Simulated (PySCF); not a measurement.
C3H5F.
Geometry (PBE0-D3(BJ)/def2-TZVP, Å), atoms numbered from 1 in this order:
```xyz
9
C3H5F angstrom
F      1.067   -0.676    1.440
C      0.783   -0.182    0.200
C     -0.498   -0.590   -0.424
C     -0.307    0.817    0.091
H      1.679   -0.082   -0.402
H     -0.521   -0.764   -1.493
H     -1.132   -1.242    0.162
H     -0.195    1.629   -0.616
H     -0.819    1.074    1.010
```

Computed with PySCF at wB97X-D/pcSseg-2, non-relativistic, on one gas-phase PBE0-D3(BJ)/def2-TZVP geometry that isn't relaxed in the solvent. The solvent is an IEF-PCM continuum (Bondi radii, 1.10 Å for H, scaled by 1.2). The model holds no explicit solvent molecules, cavitation or dispersion.

Gas phase at wB97X-D/pcSseg-2: HOMO -10.14 eV, LUMO 2.50 eV, dipole 1.78 D.

**Question.** What does the continuum do to the energy, the frontier levels and the dipole at wB97X-D/pcSseg-2 in chloroform?

**Answer.** 
| solvent | ε | E(solvent) − E(gas) (kcal/mol) | polarisation term (kcal/mol) | distortion of the solute (kcal/mol) | HOMO (eV) | LUMO (eV) | dipole (D) |
| --- | --- | --- | --- | --- | --- | --- | --- |
| chloroform | 4.711 | -2.08 | -2.27 | 0.19 | -10.08 | 2.75 | 2.08 |

Polarisation term: ½ Σ q·V over the induced surface charges. Distortion: the rise of the solute's own energy as its density leaves the gas-phase optimum.

**Question.** Which radius a makes the point-dipole formula ΔE = −[(ε − 1)/(2ε + 1)]·μ²/a³ give the value in chloroform, with the gas-phase dipole?

**Answer.** μ = 0.700 au and |ΔE| = 0.00332 Eh give a = 1.98 Å; the farthest nucleus lies 1.91 Å from the centroid of the nuclei. The formula assumes a rigid point dipole at the centre of a sphere.

**Question.** Give the dipole vector in the frame of the coordinates (D, pointing from negative to positive charge), gas and chloroform.

**Answer.** Gas (-0.56, 0.65, -1.56), solvent (-0.63, 0.76, -1.83). Its length changes by +17 % and its direction by less than 1°.

The pairwise dispersion term of wB97X-D wasn't added to the energies; at a given geometry it leaves orbitals and properties as they are.

Cost: of two timed runs behind this (wB97X-D/pcSseg-2 NMR shielding; inputs of 9 atoms), the shorter took 17 s of wall time and the longer 18 s, on one thread of Arm Neoverse V1. The hosts were shared with other jobs.
